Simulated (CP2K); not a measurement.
# N2H (SMILES [N]=N): PM6, part 2 of 2

CP2K 2026.2.

## Step 3: The distorted shape, same level

molecule.xyz reads:

```xyz
3

N      1.885596    -1.073547     0.921735
N     -0.268660    -0.217710    -0.170100
H     -0.441870     0.824430    -0.156080
```

run.inp reads:

```
&GLOBAL
 PROJECT_NAME run
 RUN_TYPE ENERGY
 PRINT_LEVEL MEDIUM
&END GLOBAL

&FORCE_EVAL
 METHOD Quickstep
 &DFT
  MULTIPLICITY 2
  LSD T
  &QS
   METHOD PM6
   EPS_DEFAULT 1.0E-10
   &SE
    &COULOMB
     CUTOFF [angstrom] 50
     RC_RANGE [angstrom] 0
    &END COULOMB
    &EXCHANGE
     CUTOFF [angstrom] 50
     RC_RANGE [angstrom] 0
    &END EXCHANGE
   &END SE
  &END QS
  ! no periodic images
  &POISSON
   PERIODIC NONE
   POISSON_SOLVER ANALYTIC
  &END POISSON
  ! SCF settings
  &SCF
   SCF_GUESS ATOMIC
   EPS_SCF 1.0E-07
   MAX_SCF 150
   ADDED_MOS 2
   &DIAGONALIZATION
    ALGORITHM STANDARD
   &END DIAGONALIZATION
   &MIXING
    METHOD DIRECT_P_MIXING
    ALPHA 0.4
   &END MIXING
  &END SCF
  &PRINT
   &MOMENTS
    PERIODIC F
    REFERENCE COM
    MAX_MOMENT 1
   &END MOMENTS
   &MO ON
    ENERGIES T
    OCCUPATION_NUMBERS T
    NDIGITS 6
    &EACH
     QS_SCF 0
    &END EACH
    ADD_LAST NUMERIC
   &END MO
   &HIRSHFELD OFF
   &END HIRSHFELD
  &END PRINT
 &END DFT
 ! structure
 &SUBSYS
  ! box in angstrom
  &CELL
   ABC 10.3 9.9 9.1
   PERIODIC NONE
  &END CELL
  &TOPOLOGY
   COORD_FILE_NAME molecule.xyz
   COORD_FILE_FORMAT XYZ
   &CENTER_COORDINATES
   &END CENTER_COORDINATES
  &END TOPOLOGY
 &END SUBSYS
&END FORCE_EVAL
```

Command:

```
OMP_NUM_THREADS=1 cp2k.psmp run.inp > run.out
```

What it wrote:

```text
CP2K| version string:                                       CP2K version 2026.2
 CP2K| Input file name                                                   run.inp

 GLOBAL| Basis set file name                                           BASIS_SET
 GLOBAL| Potential file name                                           POTENTIAL
 GLOBAL| Coordinate file name                                       molecule.xyz
 GLOBAL| Method name                                                        CP2K
 GLOBAL| Project name                                                        run
 GLOBAL| Run type                                                         ENERGY
 GLOBAL| FFT library                                                       FFTW3
 GLOBAL| Diagonalization library                                       ScaLAPACK
 GLOBAL| Global print level                                               MEDIUM
 GLOBAL| Total number of message passing processes                             1
 GLOBAL| Number of threads for this process                                    1
 GLOBAL| CPU model name                                                  UNKNOWN

 CELL| Volume [angstrom^3]:                                           927.927000
 CELL| Vector a [angstrom]:      10.300     0.000     0.000   |a| =    10.300000
 CELL| Vector b [angstrom]:       0.000     9.900     0.000   |b| =     9.900000
 CELL| Vector c [angstrom]:       0.000     0.000     9.100   |c| =     9.100000
 CELL| Angle (b,c), alpha [degree]:                                    90.000000
 CELL| Angle (a,c), beta  [degree]:                                    90.000000
 CELL| Angle (a,b), gamma [degree]:                                    90.000000
 CELL| Numerically orthorhombic:                                             YES
 CELL| Periodicity                                                          NONE

 GENERATE|  Preliminary Number of Bonds generated:                             0
 GENERATE|  Achieved consistency in connectivity generation.

                                   2008 - 2015

 SEMIEMPIRICAL|                             Coulomb Integral cutoff/taper values
 SEMIEMPIRICAL| Cutoff [a.u.]                                             94.486
 SEMIEMPIRICAL| Taper  [a.u.]                                             94.486
 SEMIEMPIRICAL| Range  [a.u.]                                              0.000

 SEMIEMPIRICAL|                            Exchange Integral cutoff/taper values
 SEMIEMPIRICAL| Cutoff [a.u.]                                             94.486
 SEMIEMPIRICAL| Taper  [a.u.]                                             94.486
 SEMIEMPIRICAL| Range  [a.u.]                                              0.000

 ATOMIC KIND INFORMATION

  1. Atomic kind: N                                     Number of atoms:       2

     Orbital Basis Set                                           Nitrogen_STO-6G

       Number of orbital shell sets:                                           2
       Number of orbital shells:                                               2
       Number of primitive Cartesian functions:                               12
       Number of Cartesian basis functions:                                    4
       Number of spherical basis functions:                                    4
       Norm type:                                                              2

     AE Potential information for                                       Nitrogen
       Gaussian exponent of the core charge distribution:               3.555556
       Electronic configuration (s p d ...):                       2   3   0   0

  2. Atomic kind: H                                     Number of atoms:       1

     Orbital Basis Set                                           Hydrogen_STO-6G

       Number of orbital shell sets:                                           1
       Number of orbital shells:                                               1
       Number of primitive Cartesian functions:                                6
       Number of Cartesian basis functions:                                    1
       Number of spherical basis functions:                                    1
       Norm type:                                                              2

     AE Potential information for                                       Hydrogen
       Gaussian exponent of the core charge distribution:              12.500000
       Electronic configuration (s p d ...):                       1   0   0   0

 MOLECULE KIND INFORMATION

 All atoms are their own molecule, skipping detailed information

 TOTAL NUMBERS AND MAXIMUM NUMBERS

  Total number of            - Atomic kinds:                                   2
                             - Atoms:                                          3
                             - Shell sets:                                     5
                             - Shells:                                         5
                             - Primitive Cartesian functions:                 30
                             - Cartesian basis functions:                      9
                             - Spherical basis functions:                      9

  Maximum angular momentum of the orbital basis functions:                     1

 MODULE QUICKSTEP: ATOMIC COORDINATES IN ANGSTROM

   Atom Kind Element         X             Y             Z       Z(eff)     Mass
      1    1 N     7      6.313733      4.001012      5.095918   5.0000  14.0067
      2    1 N     7      4.159477      4.856849      4.004083   5.0000  14.0067
      3    2 H     1      3.986267      5.898989      4.018103   1.0000   1.0079

 SCF PARAMETERS         Density guess:                                    ATOMIC
                        --------------------------------------------------------
                        max_scf:                                             150
                        max_scf_history:                                       0
                        max_diis:                                              4
                        --------------------------------------------------------
                        eps_scf:                                        1.00E-07
                        eps_scf_history:                                0.00E+00
                        eps_diis:                                       1.00E-01
                        eps_eigval:                                     1.00E-05
                        --------------------------------------------------------
                        level_shift [a.u.]:                             0.000000
                        added MOs                                         2    2
                        --------------------------------------------------------
                        Mixing method:                           DIRECT_P_MIXING
                        --------------------------------------------------------
                        No outer SCF

 PW_GRID| Information for grid number                                          1
 PW_GRID| Cutoff [a.u.]                                                      1.0
 PW_GRID| spherical cutoff:                                                   NO
 PW_GRID|   Bounds   1             -4       4                Points:           9
 PW_GRID|   Bounds   2             -4       4                Points:           9
 PW_GRID|   Bounds   3             -4       3                Points:           8
 PW_GRID| Volume element (a.u.^3)   9.664         Volume (a.u.^3)      6261.9619
 PW_GRID| Grid span                                                    FULLSPACE

 POISSON| Solver                                                        ANALYTIC
 POISSON| Periodicity                                                       NONE

 Extrapolation method: initial_guess

 Spin 1

 Number of electrons:                                                          6
 Number of occupied orbitals:                                                  6
 Number of molecular orbitals:                                                 8

 Spin 2

 Number of electrons:                                                          5
 Number of occupied orbitals:                                                  5
 Number of molecular orbitals:                                                 7

 Number of orbital functions:                                                  9
 Number of independent orbital functions:                                      9

 SCF WAVEFUNCTION OPTIMIZATION

  Step     Update method      Time    Convergence         Total energy    Change
  ------------------------------------------------------------------------------
     1 P_Mix/Diag. 0.40E+00    0.0     0.53152895       -11.3913008009 -1.14E+01
     2 P_Mix/Diag. 0.40E+00    0.0     0.32416332       -11.9468546099 -5.56E-01
     3 P_Mix/Diag. 0.40E+00    0.0     0.20576919       -12.3634355686 -4.17E-01
     4 P_Mix/Diag. 0.40E+00    0.0     0.17042677       -12.6463022558 -2.83E-01
     5 P_Mix/Diag. 0.40E+00    0.0     0.19509501       -12.8345531222 -1.88E-01
     6 P_Mix/Diag. 0.40E+00    0.0     0.19802621       -12.9662680906 -1.32E-01
     7 P_Mix/Diag. 0.40E+00    0.0     0.17209988       -13.0674060839 -1.01E-01
     8 P_Mix/Diag. 0.40E+00    0.0     0.14861822       -13.1499649251 -8.26E-02
     9 P_Mix/Diag. 0.40E+00    0.0     0.11898803       -13.2174251371 -6.75E-02
    10 P_Mix/Diag. 0.40E+00    0.0     0.08974974       -13.2706809228 -5.33E-02
    11 DIIS/Diag.  0.11E-01    0.0     0.14812157       -13.3109199214 -4.02E-02
    12 P_Mix/Diag. 0.40E+00    0.0     0.00520574       -13.4013855910 -9.05E-02
    13 DIIS/Diag.  0.41E-03    0.0     0.00258704       -13.4014322470 -4.67E-05
    14 DIIS/Diag.  0.12E-02    0.0     0.00107911       -13.4015244057 -9.22E-05
    15 DIIS/Diag.  0.15E-02    0.0     0.00248361       -13.4015017501  2.27E-05
    16 DIIS/Diag.  0.69E-03    0.0     0.00156868       -13.4015430272 -4.13E-05
    17 DIIS/Diag.  0.11E-02    0.0     0.00506081       -13.4015178251  2.52E-05
    18 DIIS/Diag.  0.54E-04    0.0     0.00019934       -13.4015607326 -4.29E-05
    19 DIIS/Diag.  0.26E-04    0.0     0.00016504       -13.4015607764 -4.38E-08
    20 DIIS/Diag.  0.46E-05    0.0     0.00001976       -13.4015607906 -1.43E-08
    21 DIIS/Diag.  0.12E-05    0.0     0.00000563       -13.4015607911 -4.25E-10
    22 DIIS/Diag.  0.16E-06    0.0     0.00000051       -13.4015607911 -2.55E-11
    23 DIIS/Diag.  0.60E-07    0.0     0.00000006       -13.4015607911 -5.40E-13

  *** SCF run converged in    23 steps ***

  Core-core repulsion energy [eV]:                            202.74938999785786
  Core Hamiltonian energy [eV]:                              -560.72193085097365
  Two-electron integral energy [eV]:                          -13.40494821984868
  Electronic energy [eV]:                                    -567.42440496089796

  Total energy [eV]:                                         -364.67501496304016

  Atomic reference energy [eV]:                               373.20949016170073
  Heat of formation [kcal/mol]:                               196.80968913206260

 MO| ALPHA EIGENVALUES AND OCCUPATION NUMBERS
 MO|
 MO|  Index      Eigenvalue [a.u.]        Eigenvalue [eV]             Occupation
 MO|      1              -0.912856             -24.840076               1.000000
 MO|      2              -0.850654             -23.147468               1.000000
 MO|      3              -0.517779             -14.089470               1.000000
 MO|      4              -0.516360             -14.050881               1.000000
 MO|      5              -0.516315             -14.049638               1.000000
 MO|      6              -0.444346             -12.091278               1.000000
 MO|      7               0.006221               0.169270               0.000000
 MO|      8               0.006731               0.183161               0.000000
 MO| Sum:                                                               6.000000
 MO| E(Fermi):           -0.444346 a.u.        -12.091278 eV
 MO| Band gap:            0.450567 a.u.         12.260549 eV

 MO| BETA EIGENVALUES AND OCCUPATION NUMBERS
 MO|
 MO|  Index      Eigenvalue [a.u.]        Eigenvalue [eV]             Occupation
 MO|      1              -1.010573             -27.499092               1.000000
 MO|      2              -0.599020             -16.300160               1.000000
 MO|      3              -0.540085             -14.696462               1.000000
 MO|      4              -0.497224             -13.530162               1.000000
 MO|      5              -0.496242             -13.503436               1.000000
 MO|      6               0.018199               0.495230               0.000000
 MO|      7               0.018559               0.505016               0.000000
 MO| Sum:                                                               5.000000
 MO| E(Fermi):           -0.496242 a.u.        -13.503436 eV
 MO| Band gap:            0.514442 a.u.         13.998666 eV

 POPULATION ANALYSIS

 # Atom  Element  Kind  Atomic population (alpha,beta)   Net charge  Spin moment
      1     N        1           3.995101     1.006034    -0.001134     2.989067
      2     N        1           1.545900     3.639829    -0.185729    -2.093929
      3     H        2           0.458999     0.354137     0.186863     0.104862
 # Total charge and spin         6.000000     5.000000     0.000000

 SE_DIPOLE| Dipole type                                             non-periodic
 SE_DIPOLE| Moment [a.u.]           0.13227738      -0.71458696      -0.00220549
 SE_DIPOLE| Moment [Debye]          0.33621553      -1.81629870      -0.00560580
 SE_DIPOLE| Derivative [a.u.]       0.00000000       0.00000000       0.00000000

 ENERGY| Total FORCE_EVAL ( QS ) energy [hartree]            -13.401560791079561

 MEMORY| Estimated peak process memory [MiB]                                 138

 -------------------------------------------------------------------------------
 ----                             MULTIGRID INFO                            ----
 -------------------------------------------------------------------------------
 total grid count     :           342              cutoff [a.u.]            1.00

 -------------------------------------------------------------------------------
 -                                                                             -
 -                                T I M I N G                                  -
 -                                                                             -
 -------------------------------------------------------------------------------
 SUBROUTINE                       CALLS  ASD         SELF TIME        TOTAL TIME
                                MAXIMUM       AVERAGE  MAXIMUM  AVERAGE  MAXIMUM
 CP2K                                 1  1.0    0.002    0.002    0.042    0.042
 qs_energies                          1  2.0    0.000    0.000    0.036    0.036
 scf_env_do_scf                       1  3.0    0.000    0.000    0.035    0.035
 scf_env_do_scf_inner_loop           23  4.0    0.001    0.001    0.035    0.035
 qs_scf_new_mos                      23  5.0    0.000    0.000    0.026    0.026
 calculate_dm_sparse                 46  6.0    0.000    0.000    0.018    0.018
 cp_dbcsr_plus_fm_fm_t               46  7.0    0.000    0.000    0.018    0.018
 dbcsr_multiply_generic              46  8.0    0.001    0.001    0.013    0.013
 make_m2s                            92  9.0    0.000    0.000    0.007    0.007
 qs_ks_update_qs_env                 23  5.0    0.000    0.000    0.007    0.007
 rebuild_ks_matrix                   23  6.0    0.000    0.000    0.006    0.006
 build_se_fock_matrix                23  7.0    0.000    0.000    0.006    0.006
 build_fock_matrix_coulomb           23  8.0    0.000    0.000    0.006    0.006
 dbcsr_finalize                     801 10.2    0.001    0.001    0.005    0.005
 copy_fm_to_dbcsr                    92  8.0    0.000    0.000    0.004    0.004
 -------------------------------------------------------------------------------

 -------------------------------------------------------------------------------
```

Wall time 0.24 s (1 thread of Arm Neoverse V2, shared host).

## Step 4: Summary of results

This closing draws on all 2 parts.

At PM6:

```
                                                         quantity           value
                                        first shape: total energy    -13.61507 Eh
                                       first shape: dipole moment          2.55 D
                  first shape: HOMO energy (highest over α and β)        -9.94 eV
                   first shape: LUMO energy (lowest over α and β)        -0.06 eV
                                   first shape: heat of formation   62.8 kcal/mol
                                    distorted shape: total energy    -13.40156 Eh
                                   distorted shape: dipole moment          1.85 D
              distorted shape: HOMO energy (highest over α and β)       -12.09 eV
               distorted shape: LUMO energy (lowest over α and β)         0.17 eV
                               distorted shape: heat of formation  196.8 kcal/mol
energy change with the N1–N2 bond stretched from 1.165 to 2.562 Å        5.810 eV
```

What this shows: With the N1–N2 bond stretched from 1.165 to 2.562 Å the energy rises by 5.81 eV (561 kJ/mol). The first shape isn't relaxed at this level, so the change isn't measured from a minimum.
